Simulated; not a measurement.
AlH$_{4}$, doublet in 6-31G: errors against full CI

Geometry: a point of a stretch scan, not a stationary point.

```xyz
5

Al   -0.0173    0.0007   -0.1311
H     0.4913    0.0024    1.9874
H    -1.5840   -0.0266    1.9078
H     0.7759    1.3839   -0.1872
H     0.7802   -1.3795   -0.1977
```

Basis 6-31G. Only valence electrons are correlated (noble-gas cores frozen), which leaves 7 electrons in 16 orbitals. R marks a restricted (for open shells ROHF) determinant, U an unrestricted one. Active spaces: pair = (3e, 3o) about the gap; valence = (7e, 8o) chosen from the atoms' valence shells.

Full CI is exact within this basis and frozen core; it isn't the basis-set limit. The frozen core follows each run's orbitals, which can shift R against U totals by a few meV.

Unrestricted rows (U) aren't spin-pure: their determinants' ⟨S²⟩ exceeds S(S+1) by up to 0.66, so they mix in states of higher spin. For open shells CISD and CISDTQ are restricted-active-space CI with the open shells as a complete middle space.

```
UHF ⟨S²⟩                          : 1.413
T1 diagnostic (RCCSD)             : 0.0572
largest doubles amplitude (RCCSD) : 0.212
T1 diagnostic (UCCSD)             : 0.1155
```

| level | E − E(full CI) (kJ/mol) | share of correlation (%) | wall time |
| --- | --- | --- | --- |
| RHF | 256.6 | 0.00 | – |
| UHF | 208.6 | 18.70 | – |
| RMP2 | 106.1 | 58.66 | – |
| UMP2 | 115.0 | 55.17 | – |
| CISD | 26.0 | 89.87 | 0.27 s |
| RCCSD | 13.8 | 94.62 | – |
| UCCSD* | 22.4 | 91.28 | – |
| RCCSD(T) | 6.4 | 97.51 | 1.1 s |
| UCCSD(T)* | 14.3 | 94.43 | 1.1 s |
| BCCD(T) | 5.9 | 97.71 | 0.93 s |
| RCCSDT | 0.6 | 99.75 | – |
| UCCSDT | 1.8 | 99.29 | – |
| CISDTQ | 0.6 | 99.77 | 1.8 s |
| RCCSDT(Q) | 0.2 | 99.91 | 2 s |
| UCCSDT(Q) | 0.8 | 99.68 | 2.1 s |
| RCCSDTQ | 0.0 | 100.00 | 15 s |
| UCCSDTQ | 0.1 | 99.98 | 19 s |
| CASSCF (pair space) | 157.5 | 38.63 | – |
| NEVPT2 (pair space) | 63.6 | 75.20 | 0.21 s |
| MRCISD (pair space) | 23.1 | 90.99 | – |
| MRCISD+Q (pair space) | 15.6 | 93.91 | 0.33 s |
| CASSCF (valence space) | 34.1 | 86.72 | – |
| NEVPT2 (valence space) | 10.8 | 95.80 | 1.8 s |
| MRCISD (valence space) | 1.0 | 99.60 | – |
| MRCISD+Q (valence space) | 0.7 | 99.73 | 2.6 s |

An asterisk marks runs whose energy the program itself flagged as in doubt.

The correlation energy at full CI, counted from RHF, is -2.659 eV. That run took 8 s on 1 thread of Arm Neoverse V1, shared host over 1,019,200 determinants.

Times hold each run's SCF and search for its determinant on a shared host, so for small cases they say little of a method's own cost; they ran on 1 thread of Arm Neoverse V1.

The full-CI state has the irrep A of C1, in the program's axes.

Natural occupations of full CI about the gap: 1.960 1.952 1.803 0.999 0.166 0.051 0.030 0.024 0.005 0.004; effectively unpaired electrons, Σ n²(2−n)², 1.25.
